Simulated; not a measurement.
fcc La (high-temperature phase) was calculated with r²SCAN (PAW).

Settings: plane-wave cutoff 500 eV, 24×24×24 k mesh, Fermi–Dirac smearing 0.1 eV, scalar-relativistic PAW data made under PBE.

Computed at the level's own relaxed cell.

**Question.** What does this level give for the volume per atom and lattice parameter a?

**Answer.** 
volume per atom: 37.06 Å³/atom
lattice parameter a: 5.293 Å

The run finds no gap.

Note: the relaxation could not lower the start's symmetry, so the cell can be a saddle point above a distorted one.

Spin–orbit coupling is not included.

The computed numbers hold no vibrational or temperature effects.

Computing time: around 80 core-seconds (rough).

The program is a code for electronic structure.
